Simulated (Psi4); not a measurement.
# HSE06/cc-pVDZ run of C3H6O (propionaldehyde)

Aim: the vertical singlet–triplet gap of C3H6O (propionaldehyde) at HSE06/cc-pVDZ, from 2 runs. 

Program for the calculation: Psi4 1.11.

2 further runs of the same task are left out: 2 set aside as unsound or not needed. Runs told in other sessions of the task aren't counted.

**1. Starting point**

C3H6O: 10 atoms, total charge 0, spin state singlet. SMILES: `CCC=O`. The shape is that of a PBE0-D4/def2-TZVP optimisation. This is one conformer, not always the lowest.

Bond lengths: C1–C2 1.524 Å, C2–C3 1.499 Å, C3–O4 1.200 Å, C1–H5 1.091 Å, C1–H6 1.093 Å, C1–H7 1.092 Å, C2–H8 1.091 Å, C2–H9 1.098 Å, C3–H10 1.115 Å. Some angles: C1–C2–C3 111.5°, C2–C3–O4 125.2°, C1–C2–H8 112.1°, C1–C2–H9 109.4°, C3–C2–H8 108.7°, C3–C2–H9 106.9°, C2–C1–H5 110.8°, C2–C1–H6 111.3°, C2–C1–H7 111.1°, C2–C3–H10 114.5°.

**2. Energy and forces at HSE06/cc-pVDZ**

The input, c3h6o.py:

```python
import psi4

psi4.set_memory(2200000000)
psi4.set_num_threads(1)
psi4.core.set_output_file('output.dat', False)

geom = psi4.geometry("""
C     -0.707700     0.551310     0.734520
C      0.009990    -0.611320     0.059310
C      0.904630    -0.138160    -1.046290
O      0.876860    -0.536860    -2.177460
H     -1.291210     0.203260     1.587990
H      0.002580     1.297550     1.100060
H     -1.389300     1.048470     0.041120
H     -0.687970    -1.346680    -0.344940
H      0.650120    -1.119310     0.792320
H      1.632020     0.651720    -0.746620
symmetry c1
""")

psi4.set_options({
    'basis': 'cc-pVDZ',
    'reference': 'rks',
    'puream': True,
    'e_convergence': 1e-09,
    'd_convergence': 1e-08,
    'scf_type': 'pk',
    'dft_radial_points': 99,
    'dft_spherical_points': 590,
})

e, wfn = psi4.gradient("hse06", return_wfn=True)
psi4.oeprop(wfn, "WIBERG_LOWDIN_INDICES", "QUADRUPOLE", "LOWDIN_CHARGES", title="HSE06")
print('gradient / Eh bohr^-1')
print(e.np.round(6))
print(f'energy = {wfn.energy():.10f} Eh')
for k, v in sorted(psi4.core.scalar_variables().items()):
    print(f'{k:45s} {v:18.10f}')
```

Started as:

```
python c3h6o.py
```

output.dat:

```text
gradient() will perform analytic gradient computation.

   => Loading Basis Set <=

    Name: CC-PVDZ
    Role: ORBITAL
    Keyword: BASIS

         ---------------------------------------------------------
                                   SCF
                              RKS Reference
                        1 Threads,   2098 MiB Core
         ---------------------------------------------------------

  ==> Geometry <==

    Molecular point group: c1
    Full point group: C1

    Geometry (in Angstrom), charge = 0, multiplicity = 1:

       Center              X                  Y                   Z               Mass
    ------------   -----------------  -----------------  -----------------  -----------------
         C           -0.973303119853     0.727464029831     1.344577285738    12.000000000000
         C           -0.255613119853    -0.435165970169     0.669367285738    12.000000000000
         C            0.639026880147     0.037994029831    -0.436232714262    12.000000000000
         O            0.611256880147    -0.360705970169    -1.567402714262    15.994914619570
         H           -1.556813119853     0.379414029831     2.198047285738     1.007825032230
         H           -0.263023119853     1.473704029831     1.710117285738     1.007825032230
         H           -1.654903119853     1.224624029831     0.651177285738     1.007825032230
         H           -0.953573119853    -1.170525970169     0.265117285738     1.007825032230
         H            0.384516880147    -0.943155970169     1.402377285738     1.007825032230
         H            1.366416880147     0.827874029831    -0.136562714262     1.007825032230

  Running in c1 symmetry.

  Rotational constants: A =      0.87409  B =      0.14551  C =      0.14006 [cm^-1]
  Rotational constants: A =  26204.66728  B =   4362.35109  C =   4198.84120 [MHz]
  Nuclear repulsion =  117.065189229415580

  Charge       = 0
  Multiplicity = 1
  Electrons    = 32
  Nalpha       = 16
  Nbeta        = 16

  ==> Algorithm <==

  SCF Algorithm Type is PK.
  DIIS enabled.
  MOM disabled.
  Fractional occupation disabled.
  Guess Type is SAD.
  Energy threshold   = 1.00e-09
  Density threshold  = 1.00e-08
  Integral threshold = 1.00e-12

  ==> Primary Basis <==

  Basis Set: CC-PVDZ
    Blend: CC-PVDZ
    Number of shells: 42
    Number of basis functions: 86
    Number of Cartesian functions: 90
    Spherical Harmonics?: true
    Max angular momentum: 2

  ==> DFT Potential <==

   => LibXC <=

    Version 7.1.2

   => Composite Functional: HSE06 <=

    HSE06 Hyb-GGA Exchange-Correlation Functional

    Deriv               =              1
    GGA                 =           TRUE
    Meta                =          FALSE

    Exchange Hybrid     =           TRUE
    MP2 Hybrid          =          FALSE

   => Exchange Functionals <=

    1.0000   short-range part of the PBE (default w=0 gives PBEh) [omega = 0.1100]
    -0.2500   short-range part of the PBE (default w=0 gives PBEh) [omega = 0.1100]

   => Exact (HF) Exchange <=

    -0.2500            HF,LR [omega = 0.1100]
    0.2500               HF

   => Correlation Functionals <=

    1.0000   Perdew, Burke & Ernzerhof

   => LibXC Density Thresholds  <==

    XC_HYB_GGA_XC_HSE06:  1.00E-15

   => Molecular Quadrature <=

    Radial Scheme          =       TREUTLER
    Pruning Scheme         =           NONE
    Nuclear Scheme         =       TREUTLER

    Blocking Scheme        =         OCTREE
    BS radius alpha        =              1
    Pruning alpha          =              1
    Radial Points          =             99
    Spherical Points       =            590
    Total Points           =         549989
    Total Blocks           =           3905
    Max Points             =            256
    Max Functions          =             86
    Weights Tolerance      =       1.00E-15

  ==> Integral Setup <==

  Using in-core PK algorithm.
   Calculation information:
      Number of atoms:                  10
      Number of AO shells:              42
      Number of primitives:            118
      Number of atomic orbitals:        90
      Number of basis functions:        86

      Integral cutoff                 1.00e-12
      Number of threads:                 1

  Performing in-core PK
  Using 20998233 doubles for integral storage.
  We computed 399972 shell quartets total.
  Whereas there are 408156 unique shell quartets.

  Computing range-separated integrals for PK
  We computed 399972 wK shell quartets total.
  Whereas there are 408156 wK unique shell quartets.

  ==> DiskJK: Disk-Based J/K Matrices <==

    J tasked:                  Yes
    K tasked:                  Yes
    wK tasked:                 Yes
    Omega:               1.100E-01
    Memory [MiB]:              417
    Schwarz Cutoff:          1E-12

  Cached 50.0% of DFT collocation blocks in 0.613 [GiB].

  Minimum eigenvalue in the overlap matrix is 4.5994148405E-03.
  Reciprocal condition number of the overlap matrix is 8.0352502163E-04.
    Using symmetric orthogonalization.

  ==> Pre-Iterations <==

  SCF Guess: Superposition of Atomic Densities via on-the-fly atomic UHF (no occupation information).

   -------------------------
    Irrep   Nso     Nmo
   -------------------------
     A         86      86
   -------------------------
    Total      86      86
   -------------------------

  ==> Iterations <==

                        Total Energy        Delta E     RMS |[F,P]|

   @RKS iter SAD:  -192.38402006825484   -1.92384e+02   0.00000e+00
   @RKS iter   1:  -192.65626026548404   -2.72240e-01   8.63834e-03 DIIS/ADIIS
   @RKS iter   2:  -192.52320760742734    1.33053e-01   1.06001e-02 DIIS/ADIIS
   @RKS iter   3:  -192.92945415690372   -4.06247e-01   1.95915e-03 DIIS/ADIIS
   @RKS iter   4:  -192.93963854429876   -1.01844e-02   7.58734e-04 DIIS/ADIIS
   @RKS iter   5:  -192.94136279812966   -1.72425e-03   1.23385e-04 DIIS/ADIIS
   @RKS iter   6:  -192.94141601643332   -5.32183e-05   3.02624e-05 DIIS
   @RKS iter   7:  -192.94141925435022   -3.23792e-06   5.99835e-06 DIIS
   @RKS iter   8:  -192.94141938201219   -1.27662e-07   1.11630e-06 DIIS
   @RKS iter   9:  -192.94141938742905   -5.41687e-09   1.43722e-07 DIIS
   @RKS iter  10:  -192.94141938749988   -7.08269e-11   4.66392e-08 DIIS
   @RKS iter  11:  -192.94141938751090   -1.10276e-11   1.64774e-08 DIIS
   @RKS iter  12:  -192.94141938750622    4.68958e-12   2.76355e-09 DIIS
  Energy and wave function converged.

  ==> Post-Iterations <==

   Electrons on quadrature grid:
      Ntotal   =   31.9999980489 ; deviation = -1.951e-06

    Orbital Energies [Eh]
    ---------------------

    Doubly Occupied:

       1A    -19.199813     2A    -10.304631     3A    -10.229815
       4A    -10.226496     5A     -1.063776     6A     -0.801588
       7A     -0.666713     8A     -0.575950     9A     -0.481927
      10A     -0.452459    11A     -0.440849    12A     -0.406398
      13A     -0.380893    14A     -0.364299    15A     -0.349486
      16A     -0.246486

    Virtual:

      17A     -0.027791    18A      0.062026    19A      0.087328
      20A      0.099453    21A      0.124241    22A      0.133345
      23A      0.142298    24A      0.198076    25A      0.252287
      26A      0.270343    27A      0.404745    28A      0.409693
      29A      0.445123    30A      0.477152    31A      0.515432
      32A      0.566301    33A      0.589021    34A      0.612570
[... 15 lines of this table left out ...]
      80A      2.554604    81A      2.663064    82A      2.718127
      83A      2.821217    84A      3.087737    85A      3.359668
      86A      3.461727

    Final Occupation by Irrep:
              A
    DOCC [    16 ]
    NA   [    16 ]
    NB   [    16 ]

  @RKS Final Energy:  -192.94141938750622

   => Energetics <=

    Nuclear Repulsion Energy =            117.0651892294155800
    One-Electron Energy =                -492.5468145650945075
    Two-Electron Energy =                 203.4542399774616683
    DFT Exchange-Correlation Energy =     -20.9140340292889597
    Empirical Dispersion Energy =           0.0000000000000000
    VV10 Nonlocal Energy =                  0.0000000000000000
    Total Energy =                       -192.9414193875062153

Computation Completed

Properties will be evaluated at   0.000000,   0.000000,   0.000000 [a0]

Properties computed using the SCF density matrix

 Multipole Moments:

 ------------------------------------------------------------------------------------
     Multipole            Electronic (a.u.)      Nuclear  (a.u.)        Total (a.u.)
 ------------------------------------------------------------------------------------

 L = 1.  Multiply by 2.5417464519 to convert [e a0] to [Debye]
 Dipole X            :          2.3440622           -2.5070238           -0.1629615
 Dipole Y            :         -1.4524650            1.6781504            0.2256854
 Dipole Z            :         -4.6980610            5.7019144            1.0038534
 Magnitude           :                                                    1.0417351

 ------------------------------------------------------------------------------------

	total time  =         34 seconds =       0.57 minutes

         ------------------------------------------------------------
                                   SCF GRAD
         ------------------------------------------------------------

  ==> Geometry <==

    Molecular point group: c1
    Full point group: C1

    Geometry (in Angstrom), charge = 0, multiplicity = 1:

       Center              X                  Y                   Z               Mass
    ------------   -----------------  -----------------  -----------------  -----------------
         C           -0.973303119853     0.727464029831     1.344577285738    12.000000000000
         C           -0.255613119853    -0.435165970169     0.669367285738    12.000000000000
         C            0.639026880147     0.037994029831    -0.436232714262    12.000000000000
         O            0.611256880147    -0.360705970169    -1.567402714262    15.994914619570
         H           -1.556813119853     0.379414029831     2.198047285738     1.007825032230
         H           -0.263023119853     1.473704029831     1.710117285738     1.007825032230
         H           -1.654903119853     1.224624029831     0.651177285738     1.007825032230
         H           -0.953573119853    -1.170525970169     0.265117285738     1.007825032230
         H            0.384516880147    -0.943155970169     1.402377285738     1.007825032230
         H            1.366416880147     0.827874029831    -0.136562714262     1.007825032230

  Nuclear repulsion =  117.065189229415580

  ==> Basis Set <==

  Basis Set: CC-PVDZ
    Blend: CC-PVDZ
    Number of shells: 42
    Number of basis functions: 86
    Number of Cartesian functions: 90
    Spherical Harmonics?: true
    Max angular momentum: 2

  ==> DirectJKGrad: Integral-Direct SCF Gradients <==

    Gradient:                    1
    J tasked:                  Yes
    K tasked:                  Yes
    wK tasked:                 Yes
    Omega:               1.100E-01
    Integrals threads:           1
    Schwarz Cutoff:          1E-12

  ==> DFT Potential <==

   => LibXC <=

    Version 7.1.2

   => Composite Functional: HSE06 <=

    HSE06 Hyb-GGA Exchange-Correlation Functional

    Deriv               =              1
    GGA                 =           TRUE
    Meta                =          FALSE

    Exchange Hybrid     =           TRUE
    MP2 Hybrid          =          FALSE

   => Exchange Functionals <=

    1.0000   short-range part of the PBE (default w=0 gives PBEh) [omega = 0.1100]
    -0.2500   short-range part of the PBE (default w=0 gives PBEh) [omega = 0.1100]

   => Exact (HF) Exchange <=

    -0.2500            HF,LR [omega = 0.1100]
    0.2500               HF

   => Correlation Functionals <=

    1.0000   Perdew, Burke & Ernzerhof

   => LibXC Density Thresholds  <==

    XC_HYB_GGA_XC_HSE06:  1.00E-15

   => Molecular Quadrature <=

    Radial Scheme          =       TREUTLER
    Pruning Scheme         =           NONE
    Nuclear Scheme         =       TREUTLER

    Blocking Scheme        =         OCTREE
    BS radius alpha        =              1
    Pruning alpha          =              1
    Radial Points          =             99
    Spherical Points       =            590
    Total Points           =         549989
    Total Blocks           =           3905
    Max Points             =            256
    Max Functions          =             86
    Weights Tolerance      =       1.00E-15

  -Total Gradient:
     Atom            X                  Y                   Z
    ------   -----------------  -----------------  -----------------
       1       -0.002048162106     0.004042152581     0.001657708729
       2        0.000035241118    -0.005180747164    -0.000769806105
       3        0.001420486103     0.000326961702    -0.003817713226
       4        0.000496581641     0.003822103347     0.009621312876
       5        0.003174532298     0.001584840606    -0.004559321977
       6       -0.003641686671    -0.004086347700    -0.002046712595
       7        0.003708300132    -0.002816740517     0.003591781424
       8        0.003304113571     0.003879061663     0.002597120944
       9       -0.002976155730     0.002591752985    -0.003595699757
      10       -0.003471188785    -0.004160258773    -0.002661198183

	total time  =          9 seconds =       0.15 minutes

Properties will be evaluated at   0.000000,   0.000000,   0.000000 [a0]

Properties computed using the HSE06 density matrix

 Multipole Moments:

 ------------------------------------------------------------------------------------
     Multipole            Electronic (a.u.)      Nuclear  (a.u.)        Total (a.u.)
 ------------------------------------------------------------------------------------

 L = 1.  Multiply by 2.5417464519 to convert [e a0] to [Debye]
 Dipole X            :          2.3440622           -2.5070238           -0.1629615
 Dipole Y            :         -1.4524650            1.6781504            0.2256854
 Dipole Z            :         -4.6980610            5.7019144            1.0038534
 Magnitude           :                                                    1.0417351

 L = 2.  Multiply by 1.3450342976 to convert [e a0^2] to [Debye ang]
 Quadrupole XX       :        -88.2901138           70.2462616          -18.0438521
 Quadrupole XY       :         22.8091691          -22.5663994            0.2427697
 Quadrupole XZ       :         83.3742796          -82.3684359            1.0058437
 Quadrupole YY       :        -61.5937892           43.2866048          -18.3071844
 Quadrupole YZ       :        -40.0298013           39.1038075           -0.9259938
 Quadrupole ZZ       :       -180.2756670          159.1516153          -21.1240517
 Traceless XX        :         21.7630763          -20.6485656            1.1145106
 Traceless YY        :         48.4594008          -47.6082224            0.8511783
 Traceless ZZ        :        -70.2224770           68.2567881           -1.9656890

 ------------------------------------------------------------------------------------
  Lowdin Charges: (a.u.)
   Center  Symbol    Alpha    Beta     Spin     Total
       1     C     3.03629  3.03629  0.00000 -0.07259
       2     C     3.04217  3.04217  0.00000 -0.08434
       3     C     3.01578  3.01578  0.00000 -0.03156
       4     O     3.99833  3.99833  0.00000  0.00335
       5     H     0.48105  0.48105  0.00000  0.03791
       6     H     0.48378  0.48378  0.00000  0.03244
       7     H     0.48216  0.48216  0.00000  0.03568
       8     H     0.48119  0.48119  0.00000  0.03761
       9     H     0.47593  0.47593  0.00000  0.04814
      10     H     0.50332  0.50332  0.00000 -0.00663

  Total alpha = 16.00000, Total beta = 16.00000, Total charge = -0.00000

  Wiberg Bond Indices using Orthogonal Lowdin Orbitals:

  Irrep: 1 Size: 10 x 10

                 1                   2                   3                   4                   5

    1     0.00000000000000     1.08072280132603     0.08516444180230     0.02088897766710     0.95616815558858
    2     1.08072280132603     0.00000000000000     1.12296990868941     0.10760502020729     0.05444223691403
    3     0.08516444180230     1.12296990868941     0.00000000000000     2.52440381761519     0.01186209585443
    4     0.02088897766710     0.10760502020729     2.52440381761519     0.00000000000000     0.00328638138139
    5     0.95616815558858     0.05444223691403     0.01186209585443     0.00328638138139     0.00000000000000
    6     0.95873724662343     0.05046202858221     0.00685355023626     0.00228025372344     0.03974685652897
    7     0.96108198876049     0.05012061469973     0.00478370172026     0.00164724015949     0.03968565948008
    8     0.04941601662497     0.92770387906564     0.05843611233458     0.01538385876659     0.00259062308980
    9     0.05143961711995     0.90976696269362     0.06999358947713     0.02305646315933     0.00370553883744
   10     0.00654034178692     0.05811266369810     0.93642495889621     0.08737738786987     0.00062991726984

                 6                   7                   8                   9                  10

    1     0.95873724662343     0.96108198876049     0.04941601662497     0.05143961711995     0.00654034178692
    2     0.05046202858221     0.05012061469973     0.92770387906564     0.90976696269362     0.05811266369810
    3     0.00685355023626     0.00478370172026     0.05843611233458     0.06999358947713     0.93642495889621
    4     0.00228025372344     0.00164724015949     0.01538385876659     0.02305646315933     0.08737738786987
    5     0.03974685652897     0.03968565948008     0.00259062308980     0.00370553883744     0.00062991726984
    6     0.00000000000000     0.03924520671294     0.01213227389357     0.00306225167057     0.00394393803157
    7     0.03924520671294     0.00000000000000     0.00354206361890     0.01205657525322     0.00049817099826
    8     0.01213227389357     0.00354206361890     0.00000000000000     0.03935766239353     0.01557577544460
    9     0.00306225167057     0.01205657525322     0.03935766239353     0.00000000000000     0.00457702303913
   10     0.00394393803157     0.00049817099826     0.01557577544460     0.00457702303913     0.00000000000000

  Atomic Valences:

 #  #
 Irrep: 1
      1:    4.170159587299787
      2:    4.361906115876078
      3:    4.820892176625759
      4:    2.785929400549688
      5:    1.112117464944556
      6:    1.116463606002966
      7:    1.112661221403364
      8:    1.124138265232172
      9:    1.117015683643925
     10:    1.113680177034500
```

On the terminal:

```text
gradient / Eh bohr^-1
[[-2.048e-03  4.042e-03  1.658e-03]
 [ 3.500e-05 -5.181e-03 -7.700e-04]
 [ 1.420e-03  3.270e-04 -3.818e-03]
 [ 4.970e-04  3.822e-03  9.621e-03]
 [ 3.175e-03  1.585e-03 -4.559e-03]
 [-3.642e-03 -4.086e-03 -2.047e-03]
 [ 3.708e-03 -2.817e-03  3.592e-03]
 [ 3.304e-03  3.879e-03  2.597e-03]
 [-2.976e-03  2.592e-03 -3.596e-03]
 [-3.471e-03 -4.160e-03 -2.661e-03]]
energy = -192.9414193875 Eh
CURRENT ENERGY                                   -192.9414193875
CURRENT REFERENCE ENERGY                         -192.9414193875
DD SOLVATION ENERGY                                 0.0000000000
DFT FUNCTIONAL TOTAL ENERGY                      -192.9414193875
DFT TOTAL ENERGY                                 -192.9414193875
DFT VV10 ENERGY                                     0.0000000000
DFT XC ENERGY                                     -20.9140340293
GRID ELECTRONS ALPHA                               15.9999990244
GRID ELECTRONS BETA                                15.9999990244
GRID ELECTRONS TOTAL                               31.9999980489
NUCLEAR REPULSION ENERGY                          117.0651892294
ONE-ELECTRON ENERGY                              -492.5468145651
PCM POLARIZATION ENERGY                             0.0000000000
PE ENERGY                                           0.0000000000
SCF ITERATION ENERGY                             -192.9414193875
SCF ITERATIONS                                     12.0000000000
SCF TOTAL ENERGY                                 -192.9414193875
TWO-ELECTRON ENERGY                               203.4542399775
XC GRID RADIAL POINTS                              99.0000000000
XC GRID SPHERICAL POINTS                          590.0000000000
XC GRID TOTAL POINTS                           549989.0000000000
```

It took 45 s on 1 thread of Intel Xeon 6975P-C (Granite Rapids), shared host; peak memory 1.1 GiB.

[end of part 1 of 2]
